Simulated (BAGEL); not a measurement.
# [SiH3]− (SMILES [SiH3-]) at FCI/STO-3G (density fitting with qzvpp-jkfit)

Aim: the vertical singlet–triplet gap of [SiH3]− at FCI/STO-3G (density fitting with qzvpp-jkfit), from 2 runs. 

Program for the calculation: BAGEL 1.2.2.

2 further runs of the same task are left out: 2 that didn't finish.

### Step 1. The structure to begin with

The species is [SiH3]− (4 atoms), meant as a singlet with charge -1. As SMILES, `[SiH3-]`. The shape is that of a PBE0-D4/def2-TZVPD optimisation.

Bond lengths: Si1–H2 1.546 Å, Si1–H3 1.546 Å, Si1–H4 1.546 Å. Angles: H2–Si1–H3 94.1°, H2–Si1–H4 94.1°, H3–Si1–H4 94.1°.

### Step 2. The energy at FCI/STO-3G (density fitting with qzvpp-jkfit)

The input, job.json:

```json
{ "bagel": [

{
  "title": "molecule",
  "basis": "sto-3g",
  "df_basis": "qzvpp-jkfit",
  "angstrom": "true",
  "geometry": [
    { "atom": "Si", "xyz": [       0.539700,      -0.050700,      -0.300900 ] },
    { "atom": "H", "xyz": [       0.426600,       0.622300,       1.085900 ] },
    { "atom": "H", "xyz": [      -0.298500,      -1.283700,       0.106800 ] },
    { "atom": "H", "xyz": [      -0.667800,       0.712200,      -0.891800 ] }
  ]
},

{ "title": "hf", "charge": -1 },

{ "title": "fci", "nstate": 1, "charge": -1, "ncore": 5 }

]}
```

Run with:

```console
BAGEL_NUM_THREADS=1 BAGEL job.json > job.out
```

The program printed:

```text
* using 1 threads per process

  ===============================================================
  ===============================================================

  *** Geometry ***

  { "atom" : "Si", "xyz" : [      1.019885,     -0.095809,     -0.568619 ] },
  { "atom" : "H", "xyz" : [      0.806157,      1.175977,      2.052054 ] },
  { "atom" : "H", "xyz" : [     -0.564083,     -2.425841,      0.201823 ] },
  { "atom" : "H", "xyz" : [     -1.261959,      1.345863,     -1.685258 ] },

  Number of auxiliary basis functions:      182

  Since a DF basis is specified, we compute 2- and 3-index integrals:
    o Being stored without compression. Storage requirement is 0.000 GB

  Number of basis functions:       12
  Number of electrons      :       17

    * METHOD: MOLECULE                             0.02

  *** RHF ***

  === Nuclear Repulsion ===
    15.0809836817

      * DIIS with orbital gradients will be used.

  === RHF iteration (sto-3g) ===
      0       -287.09117305          0.00909182           0.00
      1       -287.09791101          0.00174575           0.00
      2       -287.09839271          0.00037022           0.00
      3       -287.09842012          0.00006427           0.00
      4       -287.09842084          0.00000295           0.00
      5       -287.09842084          0.00000006           0.00
      6       -287.09842084          0.00000000           0.00
    * SCF iteration converged.

    * Permanent dipole moment:
           (   -0.278903,     0.026223,     0.155370) a.u.

    * METHOD: HF                                   0.03

  ---------------------------
        FCI calculation
  ---------------------------

  Performs exactly the same way as Knowles & Handy 1984 CPL

  o alpha-beta strings
      length:            70
  o size of the space
      determinant space:  1225
      spin-adapted space: 490

  o single displacement lists (alpha)
      length:           560
  o single displacement lists (beta)
      length:           560

     guess   0:   closed 1111...              open .......

  === FCI iteration ===

      0  0      -287.09842084     7.62e-03      0.00
      1  0      -287.15228067     2.12e-03      0.00
      2  0      -287.15512137     5.16e-04      0.00
      3  0      -287.15527294     1.15e-04      0.00
      4  0      -287.15528157     2.75e-05      0.00
      5  0      -287.15528206     7.09e-06      0.00
      6  0      -287.15528209     1.42e-06      0.00
      7  0      -287.15528209     2.56e-07      0.00
      8  0      -287.15528209     5.46e-08      0.00
      9  0      -287.15528209     1.34e-08      0.00
     10  0      -287.15528209     2.91e-09      0.00
     11  0      -287.15528209     5.58e-10      0.00
     12  0      -287.15528209     1.09e-10      0.00
     13  0 *    -287.15528209     1.91e-11      0.00

     * ci vector, state   0, <S^2> = 0.0000
       2222...    -0.9761688502
       22.22..     0.0693857807
       2.22.2.     0.0693718310
       222.2..     0.0577863594
       222..2.     0.0577835395

    * METHOD: FCI                                  0.01

  ===============================================================
```

It took 0.2 s on 1 thread of Arm Neoverse V1, shared host.

### Step 3. The triplet at the same level

The input, fci.json:

```json
{ "bagel" : [

{
  "title" : "molecule",
  "basis" : "sto-3g",
  "df_basis" : "qzvpp-jkfit",
  "angstrom" : true,
  "geometry" : [
    { "atom" : "Si", "xyz" : [       0.539700,      -0.050700,      -0.300900 ] },
    { "atom" : "H", "xyz" : [       0.426600,       0.622300,       1.085900 ] },
    { "atom" : "H", "xyz" : [      -0.298500,      -1.283700,       0.106800 ] },
    { "atom" : "H", "xyz" : [      -0.667800,       0.712200,      -0.891800 ] }
  ]
},

{ "title" : "hf", "charge" : -1 },

{ "title" : "fci", "nstate" : 1, "charge" : -1, "ncore" : 5, "nspin" : 2 }

]}
```

Run with:

```console
BAGEL_NUM_THREADS=1 BAGEL fci.json > fci.out
```

The program printed:

```text
* using 1 threads per process

  ===============================================================
  ===============================================================

  *** Geometry ***

  { "atom" : "Si", "xyz" : [      1.019885,     -0.095809,     -0.568619 ] },
  { "atom" : "H", "xyz" : [      0.806157,      1.175977,      2.052054 ] },
  { "atom" : "H", "xyz" : [     -0.564083,     -2.425841,      0.201823 ] },
  { "atom" : "H", "xyz" : [     -1.261959,      1.345863,     -1.685258 ] },

  Number of auxiliary basis functions:      182

  Since a DF basis is specified, we compute 2- and 3-index integrals:
    o Being stored without compression. Storage requirement is 0.000 GB

  Number of basis functions:       12
  Number of electrons      :       17

    * METHOD: MOLECULE                             0.02

  *** RHF ***

  === Nuclear Repulsion ===
    15.0809836817

[... 10 lines left out ...]
    * SCF iteration converged.
[... 1 line left out ...]
    * Permanent dipole moment:
[... 25 lines left out ...]
      0  0      -286.78448500     8.67e-03      0.00
      1  0      -286.83514948     2.78e-03      0.00
      2  0      -286.83909179     8.62e-04      0.00
[... 16 lines of this table left out ...]
     19  0      -286.83961681     1.69e-07      0.00
    ** throwing out 1 trial vectors **
     20  0      -286.83961681     4.57e-08      0.00
    ** throwing out 1 trial vectors **
     21  0      -286.83961681     1.27e-08      0.00
    ** throwing out 1 trial vectors **
     22  0      -286.83961681     3.72e-09      0.00
    ** throwing out 1 trial vectors **
     23  0      -286.83961681     1.01e-09      0.00
    ** throwing out 1 trial vectors **
     24  0      -286.83961681     2.71e-10      0.00
    ** throwing out 1 trial vectors **
     25  0 *    -286.83961681     7.45e-11      0.00

     * ci vector, state   0, <S^2> = 2.0000
       222aa..    -0.9603129217
       22a2..a     0.1009730551
       22a2a..    -0.0836429951
       2a22.a.     0.0835727088
       2.2aa2.     0.0742065951
       22a2.a.    -0.0507827011
       2a22a..    -0.0507659338

    * METHOD: FCI                                  0.01

  ===============================================================
```

Wall time 0.2 s (1 thread of Arm Neoverse V1, shared host).

### Step 4. Summary of results

At FCI/STO-3G (density fitting with qzvpp-jkfit), 5 core orbitals frozen:

```
                                        quantity          value
                           singlet: total energy  -287.15528 Eh
                           triplet: total energy  -286.83962 Eh
vertical energy of the triplet above the singlet       8.590 eV
```

In words: At this shape the triplet lies 8.59 eV (829 kJ/mol) above the singlet. For an anion a state so high probably lies above electron detachment. In a minimal basis such a difference can be off by several eV, whatever the method.
